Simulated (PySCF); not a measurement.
Constitutional and geometric isomers with formula C3H6O. All species are isolated molecules in the gas phase. One relaxed conformer stands for each flexible species; it need not be the lowest. Strings in code marks are SMILES.

Computed with B3LYP-D3(BJ)/def2-TZVP in PySCF. B3LYP has the VWN-RPA correlation part, as in Gaussian. Excitations are Tamm–Dancoff values on a coarser integration grid. The basis has no diffuse functions, so Rydberg states are missing or too high.

```json
[
 {"species": "`CC(C)=O`", "S1 excitation (TDA) (eV)": "4.49", "S1 oscillator strength": "0.000", "S1–T1 gap (TDA) (eV)": "0.61", "HOMO–LUMO gap (eV)": "(withheld)"},
 {"species": "`C1COC1`", "S1 excitation (TDA) (eV)": "6.83", "S1 oscillator strength": "0.009", "S1–T1 gap (TDA) (eV)": "(withheld)", "HOMO–LUMO gap (eV)": "7.95"},
 {"species": "`C/C=C/O` (C–C–O–H torsion 180°)", "S1 excitation (TDA) (eV)": "5.58", "S1 oscillator strength": "0.000", "S1–T1 gap (TDA) (eV)": "1.34", "HOMO–LUMO gap (eV)": "(withheld)"},
 {"species": "`C(=C/O)/C` (C–C–O–H torsion 0°)", "S1 excitation (TDA) (eV)": "5.62", "S1 oscillator strength": "(withheld)", "S1–T1 gap (TDA) (eV)": "1.21", "HOMO–LUMO gap (eV)": "6.71"},
 {"species": "`C=COC` (C–C–O–C torsion 0°)", "S1 excitation (TDA) (eV)": "6.79", "S1 oscillator strength": "0.040", "S1–T1 gap (TDA) (eV)": "2.29", "HOMO–LUMO gap (eV)": "(withheld)"},
 {"species": "`OC1CC1` (H–O–C–C torsion 37°)", "S1 excitation (TDA) (eV)": "6.48", "S1 oscillator strength": "(withheld)", "S1–T1 gap (TDA) (eV)": "0.27", "HOMO–LUMO gap (eV)": "(withheld)"},
 {"species": "`C[C@H]1OC1`", "S1 excitation (TDA) (eV)": "7.79", "S1 oscillator strength": "0.021", "S1–T1 gap (TDA) (eV)": "0.38", "HOMO–LUMO gap (eV)": "8.73"}
]
```

Problem. Fill in the missing entries.

Solution. 
- `CC(C)=O`, HOMO–LUMO gap (eV): 6.36
- `C1COC1`, S1–T1 gap (TDA) (eV): 0.40
- `C/C=C/O` (C–C–O–H torsion 180°), HOMO–LUMO gap (eV): 6.70
- `C(=C/O)/C` (C–C–O–H torsion 0°), S1 oscillator strength: 0.000
- `C=COC` (C–C–O–C torsion 0°), HOMO–LUMO gap (eV): 7.12
- `OC1CC1` (H–O–C–C torsion 37°), S1 oscillator strength: 0.010
- `OC1CC1` (H–O–C–C torsion 37°), HOMO–LUMO gap (eV): 7.70
